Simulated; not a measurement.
# C2H4O2: levels of theory, part 2 of 2

Aim: for C2H4O2, compare levels of theory; the runs are relaxing the atoms and saddle search.

Hartree-Fock, Gaussian basis 6-31g*, and further levels as typed in the inputs.

## 5. Relaxing the atoms: PBE, Gaussian basis cc-pV(T+d)Z

input.yaml

```yaml
relax:
  f_tol: 0.001
  max_steps: 200
crystal:
  periodic: [false, false, false]
  atoms:
    - { symbol: C, position_ang: [-0.95777, -0.01185, 0.10354] }
    - { symbol: C, position_ang: [0.50019, 0.26442, -0.05954] }
    - { symbol: O, position_ang: [1.02682, 1.36061, -0.13954] }
    - { symbol: O, position_ang: [1.23323, -0.86281, -0.11474] }
    - { symbol: H, position_ang: [-1.50313, 0.93536, 0.14232] }
    - { symbol: H, position_ang: [-1.32286, -0.59018, -0.74872] }
    - { symbol: H, position_ang: [-1.13023, -0.5524, 1.03745] }
    - { symbol: H, position_ang: [2.15375, -0.54315, -0.22078] }
basis:
  gaussian: { orbitals: "cc-pV(T+d)Z.json" }
hamiltonian:
  xc: pbe
```

Started as:

```bash
$ dft run input.yaml --threads 4 --pin off --max-ram 16384MiB --backend cpu --events-out ev --progress --plain --runs-dir out
```

Log (excerpt; [...] marks lines left out):

```text
Warning: RAYON_NUM_THREADS=4 ignored (pool sized by the plan → 4); use --threads N
[...]
Functional definition: PBE
[...]
902 factors; their error is unknown
[...]
mean field -6229.17416967 eV, -228.9179284494 hartree, gradient 5.8e-5 eV, S^2 0.000000; 0 other end points of the search recorded, 0 dependent functions left out
[...]
reference -6229.17419859 eV, -228.9179295123 hartree; 16, 16 occupied and 160, 160 virtual orbitals, 902 factors
relax step   1: F+E_penalty+E_count = -6229.17416967 eV  Δ(F+E_penalty+E_count) = +0.000e0 eV  max|allowed force component| = 7.684e-1 eV/Å  Δτ_max = 0.0000 Å  (28 SCF iters, accepted)
[...]
relax step   3: F+E_penalty+E_count = -6229.19803601 eV  Δ(F+E_penalty+E_count) = -5.524e-3 eV  max|allowed force component| = 1.020e-1 eV/Å  Δτ_max = 0.0189 Å  (33 SCF iters, accepted)
[...]
reference -6229.19829248 eV, -228.9188149462 hartree; 16, 16 occupied and 160, 160 virtual orbitals, 902 factors
Total energy: -6229.19829248 eV, -228.9188149462 hartree
Atom 0 at    -0.961082     0.004285     0.103546 Å, force     0.000012     0.000103     0.000115 eV/Å
Atom 1 at     0.507562     0.290299    -0.060914 Å, force    -0.000077     0.000626    -0.000218 eV/Å
Atom 2 at     1.019757     1.387755    -0.139386 Å, force    -0.000068    -0.000224     0.000107 eV/Å
Atom 3 at     1.234892    -0.865845    -0.114885 Å, force     0.000274    -0.000206     0.000185 eV/Å
Atom 4 at    -1.514856     0.945838     0.143397 Å, force     0.000121    -0.000069     0.000002 eV/Å
Atom 5 at    -1.320272    -0.609349    -0.733572 Å, force     0.000076    -0.000102    -0.000071 eV/Å
Atom 6 at    -1.130739    -0.572234     1.022881 Å, force    -0.000133    -0.000063     0.000028 eV/Å
Atom 7 at     2.164738    -0.580748    -0.221077 Å, force    -0.000204    -0.000063    -0.000148 eV/Å
Dipole moment:    -0.125537    -0.316403     0.020279 e Å
```

Wall time 11 s (4 threads of Intel Xeon Platinum 8375C at 2.90GHz (Ice Lake), shared host); peak memory 0.31 GiB.

The steps of the relaxation:

```csv
step,energy from step 1 (eV),largest force component (eV/Å)
1,0.0000,0.7684
2,-0.0183,0.4705
3,-0.0239,0.1020
4,-0.0240,0.0799
5,-0.0241,0.0121
6,-0.0241,0.0039
7,-0.0241,0.0039
8,-0.0241,0.0060
9,-0.0241,0.0006
```

Step 1 is the start. Step 8 was tried and not accepted.

Before: Bond lengths: C1–C2 1.493 Å, C2–O3 1.219 Å, C2–O4 1.346 Å, C1–H5 1.094 Å, C1–H6 1.093 Å, C1–H7 1.093 Å, O4–H8 0.980 Å. Angles: C1–C2–O3 126.6°, C1–C2–O4 112.4°, O3–C2–O4 121.0°, C2–C1–H5 109.3°, C2–C1–H6 109.8°, C2–C1–H7 109.8°, H5–C1–H6 108.6°, H5–C1–H7 108.6°, H6–C1–H7 110.6°, C2–O4–H8 104.1°.

After: Bond lengths: C1–C2 1.505 Å, C2–O3 1.214 Å, C2–O4 1.367 Å, C1–H5 1.093 Å, C1–H6 1.098 Å, C1–H7 1.098 Å, O4–H8 0.978 Å. Angles: C1–C2–O3 126.2°, C1–C2–O4 111.3°, O3–C2–O4 122.5°, C2–C1–H5 109.5°, C2–C1–H6 110.0°, C2–C1–H7 110.0°, H5–C1–H6 110.1°, H5–C1–H7 110.1°, H6–C1–H7 107.1°, C2–O4–H8 105.3°.

## 6. Relaxing the atoms: PBE0, Gaussian basis cc-pV(T+d)Z

Edit input.yaml of step 5 so:

```diff
@@ -17,2 +17,2 @@
 hamiltonian:
-  xc: pbe
+  xc: pbe0
```

Started as:

```bash
$ dft run input.yaml --threads 4 --pin off --max-ram 16384MiB --backend cpu --events-out ev --progress --plain --runs-dir out
```

Log (excerpt; [...] marks lines left out):

```text
Warning: RAYON_NUM_THREADS=4 ignored (pool sized by the plan → 4); use --threads N
[...]
Functional definition: PBE0
[...]
920 factors; their error is unknown
[...]
mean field -6229.26842406 eV, -228.9213922342 hartree, gradient 4.3e-5 eV, S^2 0.000000; 0 other end points of the search recorded, 0 dependent functions left out
[...]
reference -6229.26844546 eV, -228.9213930210 hartree; 16, 16 occupied and 160, 160 virtual orbitals, 920 factors
relax step   1: F+E_penalty+E_count = -6229.26842406 eV  Δ(F+E_penalty+E_count) = +0.000e0 eV  max|allowed force component| = 1.131e0 eV/Å  Δτ_max = 0.0000 Å  (27 SCF iters, accepted)
[...]
relax step   3: F+E_penalty+E_count = -6229.29875521 eV  Δ(F+E_penalty+E_count) = -4.573e-3 eV  max|allowed force component| = 4.462e-2 eV/Å  Δτ_max = 0.0158 Å  (33 SCF iters, accepted)
[...]
reference -6229.29927965 eV, -228.9225261565 hartree; 16, 16 occupied and 160, 160 virtual orbitals, 920 factors
Total energy: -6229.29927965 eV, -228.9225261565 hartree
Atom 0 at    -0.954829     0.004511     0.102874 Å, force    -0.000136     0.000150     0.000132 eV/Å
Atom 1 at     0.505094     0.286112    -0.060507 Å, force     0.000084     0.000059    -0.000339 eV/Å
Atom 2 at     1.009310     1.372921    -0.137845 Å, force    -0.000164    -0.000259     0.000127 eV/Å
Atom 3 at     1.226187    -0.850349    -0.114288 Å, force     0.000173    -0.000047     0.000064 eV/Å
Atom 4 at    -1.503925     0.940557     0.142244 Å, force    -0.000166    -0.000020     0.000031 eV/Å
Atom 5 at    -1.308899    -0.605130    -0.729752 Å, force     0.000105     0.000079     0.000017 eV/Å
Atom 6 at    -1.120573    -0.568100     1.016624 Å, force    -0.000004     0.000062    -0.000026 eV/Å
Atom 7 at     2.147636    -0.580521    -0.219361 Å, force     0.000108    -0.000025    -0.000006 eV/Å
Dipole moment:    -0.129668    -0.332894     0.021019 e Å
```

Run time: 14 s. Hardware: 4 threads of Intel Xeon Platinum 8375C at 2.90GHz (Ice Lake), shared host; peak memory 0.34 GiB.

Step by step:

| step | E - E(step 1) (eV) | largest force component (eV/Å) |
| --- | --- | --- |
| 1 | 0.0000 | 1.1309 |
| 2 | -0.0258 | 0.3353 |
| 3 | -0.0303 | 0.0446 |
| 4 | -0.0307 | 0.0482 |
| 5 | -0.0308 | 0.0107 |
| 6 | -0.0308 | 0.0051 |
| 7 | -0.0308 | 0.0017 |
| 8 | -0.0308 | 0.0017 |
| 9 | -0.0308 | 0.0003 |

Step 1 is the start.

Before: Bond lengths: C1–C2 1.493 Å, C2–O3 1.219 Å, C2–O4 1.346 Å, C1–H5 1.094 Å, C1–H6 1.093 Å, C1–H7 1.093 Å, O4–H8 0.980 Å. Angles: C1–C2–O3 126.6°, C1–C2–O4 112.4°, O3–C2–O4 121.0°, C2–C1–H5 109.3°, C2–C1–H6 109.8°, C2–C1–H7 109.8°, H5–C1–H6 108.6°, H5–C1–H7 108.6°, H6–C1–H7 110.6°, C2–O4–H8 104.1°.

After: Bond lengths: C1–C2 1.496 Å, C2–O3 1.201 Å, C2–O4 1.347 Å, C1–H5 1.086 Å, C1–H6 1.091 Å, C1–H7 1.091 Å, O4–H8 0.966 Å. Angles: C1–C2–O3 126.0°, C1–C2–O4 111.6°, O3–C2–O4 122.4°, C2–C1–H5 109.6°, C2–C1–H6 109.8°, C2–C1–H7 109.8°, H5–C1–H6 110.2°, H5–C1–H7 110.2°, H6–C1–H7 107.3°, C2–O4–H8 106.2°.

## 7. Relaxing the atoms: MP2 on Hartree-Fock, Gaussian basis cc-pV(T+d)Z

Edit input.yaml of step 6 so:

```diff
@@ -17,2 +17,4 @@
 hamiltonian:
-  xc: pbe0
+  xc: hf
+correlation:
+  method: mp2
```

Started as:

```bash
$ dft run input.yaml --threads 4 --pin off --max-ram 16384MiB --backend cpu --events-out ev --progress --plain --runs-dir out
```

Log (excerpt; [...] marks lines left out):

```text
Warning: RAYON_NUM_THREADS=4 ignored (pool sized by the plan → 4); use --threads N
[...]
[... 1 set-up line as earlier in the session ...]
[...]
1207 factors; integrals over basis functions are off by at most 4.5e-4 eV
[...]
mean field -6201.47368747 eV, -227.8999545048 hartree, gradient 1.8e-6 eV, S^2 0.000000; 0 other end points of the search recorded, 0 dependent functions left out
4 core orbitals not correlated: weight in the atoms' cores, before any rotation towards them, 1.000 or more for the frozen orbitals, at most 0.000 for the correlated occupied ones
reference -6201.47368747 eV, -227.8999545048 hartree; 12, 12 occupied and 160, 160 virtual orbitals, 1207 factors
second order -21.85042961 eV of doubles, -0.00000000 eV of singles
[...]
relax step   1: F+E_penalty+E_count = -6223.32411708 eV  Δ(F+E_penalty+E_count) = +0.000e0 eV  max|allowed force component| = 8.997e-1 eV/Å  Δτ_max = 0.0000 Å  (45 SCF iters, accepted)
[...]
second order -21.82008549 eV of doubles, -0.00000000 eV of singles
[...]
Total energy: -6223.34785665 eV, -228.7038153951 hartree
Atom 0 at    -0.957406     0.003209     0.103179 Å, force    -0.000201    -0.000040     0.000120 eV/Å
Atom 1 at     0.503969     0.288790    -0.060462 Å, force    -0.000352     0.000378    -0.000216 eV/Å
Atom 2 at     1.014250     1.381090    -0.138608 Å, force     0.000031    -0.000013     0.000080 eV/Å
Atom 3 at     1.223687    -0.859664    -0.113795 Å, force     0.000234    -0.000315     0.000077 eV/Å
Atom 4 at    -1.505869     0.936352     0.142591 Å, force     0.000118    -0.000027    -0.000023 eV/Å
Atom 5 at    -1.305801    -0.603673    -0.729098 Å, force     0.000022     0.000043    -0.000031 eV/Å
Atom 6 at    -1.117658    -0.566757     1.015223 Å, force    -0.000093     0.000003     0.000058 eV/Å
Atom 7 at     2.144828    -0.579347    -0.219039 Å, force     0.000242    -0.000029    -0.000064 eV/Å
Dipole moment:    -0.123365    -0.297531     0.019610 e Å
Checks for a lower state left out: cluster_reference
```

It took 23 s on 4 threads of Intel Xeon Platinum 8375C at 2.90GHz (Ice Lake), shared host; peak memory 0.55 GiB.

Relaxation path:

```csv
step,E - E(step 1) (eV),largest force component (eV/Å)
1,0.0000,0.8997
2,-0.0193,0.3970
3,-0.0235,0.0395
4,-0.0236,0.0614
5,-0.0237,0.0111
6,-0.0237,0.0025
7,-0.0237,0.0004
```

Step 1 is the start.

Before: Bond lengths: C1–C2 1.493 Å, C2–O3 1.219 Å, C2–O4 1.346 Å, C1–H5 1.094 Å, C1–H6 1.093 Å, C1–H7 1.093 Å, O4–H8 0.980 Å. Angles: C1–C2–O3 126.6°, C1–C2–O4 112.4°, O3–C2–O4 121.0°, C2–C1–H5 109.3°, C2–C1–H6 109.8°, C2–C1–H7 109.8°, H5–C1–H6 108.6°, H5–C1–H7 108.6°, H6–C1–H7 110.6°, C2–O4–H8 104.1°.

After: Bond lengths: C1–C2 1.498 Å, C2–O3 1.208 Å, C2–O4 1.356 Å, C1–H5 1.083 Å, C1–H6 1.087 Å, C1–H7 1.087 Å, O4–H8 0.969 Å. Angles: C1–C2–O3 126.3°, C1–C2–O4 111.1°, O3–C2–O4 122.6°, C2–C1–H5 109.5°, C2–C1–H6 109.6°, C2–C1–H7 109.6°, H5–C1–H6 110.3°, H5–C1–H7 110.3°, H6–C1–H7 107.6°, C2–O4–H8 105.3°.

## 8. Results

What follows sums up all 2 parts.

| step | level | energy above the lowest (eV) | charge | 2S+1 typed | ⟨S²⟩ | dipole (D) | time |
| --- | --- | --- | --- | --- | --- | --- | --- |
| 2 | Hartree-Fock, Gaussian basis 6-31g* | 0.000 | 0 | 1 | 0.00 | 1.79 | 4.1 s |
| 3 | Hartree-Fock, Gaussian basis 6-31g* | 0.026 | 0 | 1 | 0.00 | 1.74 | 24 s |
| 5 | PBE, Gaussian basis cc-pV(T+d)Z | n/a | 0 | 1 | 0.00 | 1.64 | 11 s |
| 6 | PBE0, Gaussian basis cc-pV(T+d)Z | n/a | 0 | 1 | 0.00 | 1.72 | 14 s |
| 7 | MP2 on Hartree-Fock, Gaussian basis cc-pV(T+d)Z | n/a | 0 | 1 | 0.00 | 1.55 | 23 s |

Energies compare only among runs of one formula, size, charge, level and basis; each such set counts from its lowest member.

What this shows: The saddle points lie 0.026 eV (Hartree-Fock, Gaussian basis 6-31g*) above the lowest structure of their level, without zero-point energy.
